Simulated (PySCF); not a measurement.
Ranking problems on computed properties.

Each SMILES stands for a single optimised conformer of the isolated species, non-relativistic unless stated; the electronic structure was computed with PySCF and density fitting.

The conformers computed, where there is a choice (atom-mapped SMILES and torsion angles):
- `[O:1]=[C:2]([Cl:3])[c:4]1[cH:5][cH:6][cH:7][o:8]1`: O1–C2–C4–C5 0°
- `[CH3:1][O:2][c:3]1[cH:4][cH:5][cH:6][c:7]([CH3:8])[cH:9]1`: C1–O2–C3–C4 1°
- `[CH:1]#[C:2][C@@H:3]1[CH2:4][CH2:5][Si@H:6]1[NH2:7]`: H–N7–Si6–C5 -160°, H–N7–Si6–C5 46°
- `[CH3:1][N:2]([CH3:3])[c:4]1[cH:5][cH:6][cH:7][cH:8][cH:9]1`: C1–N2–C4–C5 8°
- `[CH3:1]/[CH:2]=[CH:3]/[C:4]([C:5]#[N:6])=[CH:7]\[CH2:8][CH3:9]`: C2–C3–C4–C5 0°, C4–C7–C8–C9 -120°
- `[CH:1]#[C:2][Si:3]1([NH:4][CH3:5])[CH2:6][CH2:7]1`: C2–Si3–N4–C5 -69°
- `[OH:1][CH2:2][CH2:3][c:4]1[cH:5][cH:6][cH:7][cH:8][cH:9]1`: O1–C2–C3–C4 -177°, C2–C3–C4–C5 -90°, H–O1–C2–C3 -64°
- `[CH3:1][CH2:2][CH2:3][c:4]1[cH:5][cH:6][n:7][cH:8][cH:9]1`: C1–C2–C3–C4 180°, C2–C3–C4–C5 89°

The conformers of `C#CC1CCC(=N)CC1` aren't listed.

(1) Rank by HOMO energy, lowest first (wB97X-D/def2-SVPD at PBE0-D3(BJ)/def2-SVP geometries).
A. `COc1cccc(C)c1`
B. `C/C=C/C(C#N)=C\CC`
C. `O=C(Cl)c1ccco1`
D. `[Br][Al]([Br])[Br]`
E. `C#CC1CCC(=N)CC1`
F. `C#C[C@@H]1CC[Si@H]1N`
G. `CN(C)c1ccccc1`

(2) Give the two extremes of that set in hartree.

(3) Rank by static isotropic polarisability, lowest first (wB97X-D/def2-SVPD at PBE0-D3(BJ)/def2-SVP geometries).
A. `C#CC1CCC(=N)CC1`
B. `C(/C=C(C#N)\C=C\C)C`
C. `C#C[Si]1(NC)CC1`
D. `[Br][Al]([Br])[Br]`
E. `COc1cccc(C)c1`
F. `FC1=CC(F)=CC(F)=C1`

(4) By how much do the two ends of that ranking differ?

(5) Rank by electronic spatial extent ⟨r²⟩ about the centre of nuclear charge, lowest first (wB97X-D/def2-SVPD at PBE0-D3(BJ)/def2-SVP geometries).
A. `COC1=CC=CC(C)=C1`
B. `C/C=C/C(C#N)=C\CC`
C. `CCCc1ccncc1`
D. `CN(C)c1ccccc1`
E. `FC1=CC(F)=CC(F)=C1`
F. `[Br][Al]([Br])[Br]`
G. `c1c(CCO)cccc1`

(6) Rank by dipole moment, highest first (wB97X-D/def2-SVPD at PBE0-D3(BJ)/def2-SVP geometries).
A. `OCCC1=CC=CC=C1`
B. `[Br][Al]([Br])[Br]`
C. `CCCc1ccncc1`
D. `COc1cccc(C)c1`
E. `O=C(Cl)c1ccco1`
F. `CN(C)C1=CC=CC=C1`
G. `C/C=C/C(C#N)=C\CC`

(7) By how much do the two ends of that ranking differ?

(8) Rank by lowest singlet excitation, lowest first (TDDFT wB97X-D/def2-SVPD at PBE0-D3(BJ)/def2-SVP geometries).
A. `COc1cccc(C)c1`
B. `C/C=C/C(C#N)=C\CC`
C. `C#CC1CCC(=N)CC1`
D. `[Br][Al]([Br])[Br]`

(9) Rank by HOMO–LUMO gap, highest first (wB97X-D/def2-SVPD at PBE0-D3(BJ)/def2-SVP geometries).
A. `Fc1cc(F)cc(F)c1`
B. `[Br][Al]([Br])[Br]`
C. `CN[Si]1(CC1)C#C`
D. `C#CC1CCC(=N)CC1`
E. `CN(C)c1ccccc1`
F. `CCCc1ccncc1`
G. `c1cc(C)cc(OC)c1`

## Answers

(1) D (-10.51 eV), C (-9.42 eV), E (-9.25 eV), B (-8.59 eV), F (-8.47 eV), A (-8.10 eV), G (-7.24 eV).

(2) `[Br][Al]([Br])[Br]`: -0.386 Eh; `CN(C)c1ccccc1`: -0.266 Eh.

(3) F (68.3 au), D (86.7 au), C (92.3 au), A (96.1 au), E (99.4 au), B (110.3 au).

(4) By 42.0 au, between `C/C=C/C(C#N)=C\CC` and `Fc1cc(F)cc(F)c1`.

(5) E (1130 bohr²), D (1286 bohr²), A (1358 bohr²), G (1497 bohr²), C (1535 bohr²), B (1729 bohr²), F (2022 bohr²).

(6) G (4.63 D), E (4.29 D), C (2.90 D), F (2.01 D), A (1.55 D), D (0.89 D), B (0.00 D).

(7) By 4.63 D, between `C/C=C/C(C#N)=C\CC` and `[Br][Al]([Br])[Br]`.

(8) A (5.16 eV), B (5.31 eV), C (5.48 eV), D (6.02 eV).

(9) D (10.95 eV), A (10.56 eV), B (10.39 eV), F (10.25 eV), C (9.93 eV), G (9.65 eV), E (8.95 eV).

wB97X-D is run here without its empirical dispersion term; that term would change no orbital, density or response property at a fixed geometry.

Run times: 11 timed runs behind this (TDDFT wB97X-D/def2-SVPD; inputs of 4 to 20 atoms) took 28 s to 5.5 min of wall time each (median 2.5 min), on one thread of various Arm Neoverse and Intel Xeon processors (where recorded). Some hosts were shared, so the times are rough.
